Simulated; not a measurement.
Input (PBE0/def2-TZVPD):

Input:
```yaml
crystal:
  periodic: [false, false, false]
  atoms:
    - {symbol: C, position_ang: [0.00439699, 0.00529408, 0.50425813]}
    - {symbol: F, position_ang: [-0.01696785, 1.10243765, -0.30214647]}
    - {symbol: F, position_ang: [0.01189880, -1.10854091, -0.27918568]}
    - {symbol: H, position_ang: [-0.90251824, -0.00024261, 1.11129806]}
    - {symbol: H, position_ang: [0.92175780, 0.02340746, 1.09514257]}
basis:
  gaussian:
    orbitals: def2-TZVPD
hamiltonian:
  xc: {name: PBE0}
total_charge: -1
magnetization: {spin_polarized: true, initial_magnetization: 1}
```

End of the output:

```
Functional definition: PBE0
integrals: 0.03 GiB planned
670 factors; their error is unknown
mean field: 0.49 GiB planned
mean field evaluation 1: about -6495.2427 eV, gradient 2.9e1 eV
mean field evaluation 2: about -6494.2703 eV, gradient 3.9e1 eV
mean field evaluation 4: about -6498.2049 eV, gradient 1.7e0 eV
mean field evaluation 8: about -6498.2175 eV, gradient 6.1e-2 eV
mean field evaluation 16: about -6498.2111 eV, gradient 7.7e-3 eV
mean field evaluation 32: about -6497.4596 eV, gradient 4.7e-1 eV
integrals: 0.13 GiB planned
a density is far from that of the atoms, so the factors are made again for it
945 factors; integrals over basis functions are off by at most 6.8e-4 eV
mean field: 0.62 GiB planned
mean field -6498.21115111 eV, -238.8048551575 hartree, gradient 2.7e-5 eV, S^2 0.750154; 0 other end points of the search recorded, 0 dependent functions left out
reference -6498.21117279 eV, -238.8048559545 hartree; 14, 13 occupied and 121, 122 virtual orbitals, 945 factors
Total energy: -6498.21117279 eV, -238.8048559545 hartree
```
